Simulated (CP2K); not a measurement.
**GFN1-xTB run of C2H3F3 (1,1,2-trifluoroethane)**

Aim: the energy change on altering one bond length of C2H3F3 (1,1,2-trifluoroethane) at GFN1-xTB, from 2 runs. 

The calculation is run with CP2K 2026.2.

2 further runs of the same task are left out: 2 set aside as unsound or not needed.

**1. The system as given**

C2H3F3 has 8 atoms, charge 0, and is taken as a singlet. SMILES: `FCC(F)F`. Geometry: relaxed at PBE0-D4/def2-TZVP. This is one conformer, not always the lowest.

Bond lengths: F1–C2 1.367 Å, C2–C3 1.507 Å, C3–F4 1.353 Å, C3–F5 1.352 Å, C2–H6 1.094 Å, C2–H7 1.094 Å, C3–H8 1.097 Å. Some angles: F1–C2–C3 110.7°, C2–C3–F4 110.6°, C2–C3–F5 110.7°, F4–C3–F5 107.7°, F1–C2–H6 109.2°, F1–C2–H7 109.2°, C3–C2–H6 109.0°, C3–C2–H7 109.0°, C2–C3–H8 111.0°, F4–C3–H8 108.4°.

**2. The energy at GFN1-xTB**

Contents of molecule.pdb:

```
HETATM    1 F    MOL A   1      -0.986   1.458   0.051  1.00  0.00           F
HETATM    2 C    MOL A   1       0.088   0.679   0.380  1.00  0.00           C
HETATM    3 C    MOL A   1      -0.007  -0.670  -0.286  1.00  0.00           C
HETATM    4 F    MOL A   1      -1.136  -1.311   0.095  1.00  0.00           F
HETATM    5 F    MOL A   1      -0.045  -0.537  -1.631  1.00  0.00           F
HETATM    6 H    MOL A   1       0.112   0.540   1.465  1.00  0.00           H
HETATM    7 H    MOL A   1       1.006   1.174   0.051  1.00  0.00           H
HETATM    8 H    MOL A   1       0.853  -1.299  -0.024  1.00  0.00           H
END
```

Contents of calc.inp:

```
&global
  project_name calc
  run_type ENERGY
  print_level MEDIUM
&end global

&force_eval
  method QUICKSTEP
  &dft
    ! Quickstep
    &qs
      method XTB
      eps_default 1.0E-10
      &xtb
        gfn_type 1
        check_atomic_charges F
      &end xtb
    &end qs
    ! no periodic images
    &poisson
      periodic NONE
      poisson_solver ANALYTIC
    &end poisson
    ! SCF settings
    &scf
      scf_guess ATOMIC
      eps_scf 1.0E-06
      max_scf 30
      &ot
        minimizer DIIS
        preconditioner FULL_ALL
      &end ot
      &outer_scf
        eps_scf 1.0E-06
        max_scf 8
      &end outer_scf
    &end scf
    ! extra output
    &print
      &moments
        periodic F
        reference COM
        max_moment 1
      &end moments
      &mo_cubes
        nlumo 5
        nhomo -1
        write_cube F
      &end mo_cubes
      &hirshfeld OFF
      &end hirshfeld
    &end print
  &end dft
  ! structure
  &subsys
    &cell
      abc 14.1 14.8 15.1
      periodic NONE
    &end cell
    &topology
      coord_file_name molecule.pdb
      coord_file_format PDB
      conn_file_format OFF
      &center_coordinates
      &end center_coordinates
    &end topology
  &end subsys
&end force_eval
```

The run is started by

```
$ OMP_NUM_THREADS=1 cp2k.psmp -i calc.inp -o calc.out
```

Output (excerpt; [...] marks lines left out):

```text
CP2K| version string:                                       CP2K version 2026.2
[...]
 GLOBAL| Method name                                                        CP2K
[...]
 GLOBAL| Run type                                                         ENERGY
[...]
                             - Atoms:                                          8
[...]
                             - Spherical basis functions:                     26
[...]
 Number of electrons:                                                         32
[...]
     1 OT DIIS     0.15E+00    0.0     0.10426831       -21.0959856166 -2.11E+01
[...]
    10 OT DIIS     0.15E+00    0.0     0.00000057       -21.2706252443 -6.85E-11
  *** SCF run converged in    10 steps ***
[...]
 TB_DIPOLE| Moment [Debye]          3.19279353      -0.17194359       1.93620250
 TB_DIPOLE| Derivative [a.u.]       0.00000000       0.00000000       0.00000000
[...]
 ENERGY| Total FORCE_EVAL ( QS ) energy [hartree]            -21.270625244258436
[...]
```

It took 0.3 s on 1 thread of Arm Neoverse V2, shared host.

**3. The distorted shape, same level**

Contents of molecule.pdb:

```
HETATM    1 F    MOL A   1      -1.078   1.409   0.084  1.00  0.00           F
HETATM    2 C    MOL A   1      -0.004   0.629   0.413  1.00  0.00           C
HETATM    3 C    MOL A   1      -0.099  -0.720  -0.253  1.00  0.00           C
HETATM    4 F    MOL A   1      -1.228  -1.361   0.128  1.00  0.00           F
HETATM    5 F    MOL A   1      -0.137  -0.586  -1.598  1.00  0.00           F
HETATM    6 H    MOL A   1       0.020   0.490   1.498  1.00  0.00           H
HETATM    7 H    MOL A   1       1.006   1.174   0.051  1.00  0.00           H
HETATM    8 H    MOL A   1       0.761  -1.348   0.009  1.00  0.00           H
END
```

Contents of calc.inp:

```
&GLOBAL
  PROJECT_NAME calc
  RUN_TYPE ENERGY
  PRINT_LEVEL MEDIUM
&END GLOBAL
&FORCE_EVAL
  METHOD QS
  &DFT
    &QS
      METHOD XTB
      EPS_DEFAULT 1.0E-10
      &XTB
        GFN_TYPE 1
        CHECK_ATOMIC_CHARGES F
      &END XTB
    &END QS
    &POISSON
      PERIODIC NONE
      POISSON_SOLVER ANALYTIC
    &END POISSON
    &SCF
      SCF_GUESS ATOMIC
      EPS_SCF 1.0E-06
      MAX_SCF 30
      &OT
        MINIMIZER DIIS
        PRECONDITIONER FULL_ALL
      &END OT
      &OUTER_SCF
        EPS_SCF 1.0E-06
        MAX_SCF 8
      &END OUTER_SCF
    &END SCF
    # extra output
    &PRINT
      &MOMENTS
        PERIODIC F
        REFERENCE COM
        MAX_MOMENT 1
      &END MOMENTS
      &MO_CUBES
        NLUMO 5
        NHOMO -1
        WRITE_CUBE F
      &END MO_CUBES
      &HIRSHFELD OFF
      &END HIRSHFELD
    &END PRINT
  &END DFT
  # structure
  &SUBSYS
    # box in angstrom
    &CELL
      ABC 14.2 14.8 15.1
      PERIODIC NONE
    &END CELL
    &TOPOLOGY
      COORD_FILE_NAME molecule.pdb
      COORD_FILE_FORMAT PDB
      CONN_FILE_FORMAT OFF
      &CENTER_COORDINATES
      &END CENTER_COORDINATES
    &END TOPOLOGY
  &END SUBSYS
&END FORCE_EVAL
```

The run is started by

```
$ OMP_NUM_THREADS=1 cp2k.psmp -i calc.inp -o calc.out
```

Output (excerpt; [...] marks lines left out):

```text
CP2K| version string:                                       CP2K version 2026.2
[...]
 GLOBAL| Method name                                                        CP2K
[...]
 GLOBAL| Run type                                                         ENERGY
[...]
                             - Atoms:                                          8
[...]
                             - Spherical basis functions:                     26
[...]
 Number of electrons:                                                         32
[...]
     1 OT DIIS     0.15E+00    0.0     0.10491969       -21.0892419408 -2.11E+01
[...]
    10 OT DIIS     0.15E+00    0.0     0.00000065       -21.2651328394 -1.67E-10
  *** SCF run converged in    10 steps ***
[...]
 TB_DIPOLE| Moment [Debye]          3.16460534      -0.17553725       1.93432145
 TB_DIPOLE| Derivative [a.u.]       0.00000000       0.00000000       0.00000000
[...]
 ENERGY| Total FORCE_EVAL ( QS ) energy [hartree]            -21.265132839437324
[...]
```

Wall time 0.3 s (1 thread of Arm Neoverse V2, shared host).

**4. Summary of results**

Level: GFN1-xTB.

| quantity | value |
| --- | --- |
| first shape: total energy | -21.27063 Eh |
| first shape: dipole moment (from atomic charges alone) | 3.74 D |
| first shape: HOMO energy | -13.56 eV |
| first shape: dispersion energy | -4.12 kJ/mol |
| distorted shape: total energy | -21.26513 Eh |
| distorted shape: dipole moment (from atomic charges alone) | 3.71 D |
| distorted shape: HOMO energy | -13.57 eV |
| distorted shape: dispersion energy | -4.12 kJ/mol |
| energy change with the C2–H7 bond stretched from 1.094 to 1.203 Å | 0.149 eV |

What this shows: With the C2–H7 bond stretched from 1.094 to 1.203 Å the energy rises by 0.15 eV (3.4 kcal/mol). The first shape isn't relaxed at this level, so the change isn't measured from a minimum. The dipole (first shape) comes from point charges on the atoms alone, without atomic dipoles, so it is partial. The dipole (distorted shape) comes from point charges on the atoms alone, without atomic dipoles, so it is partial.
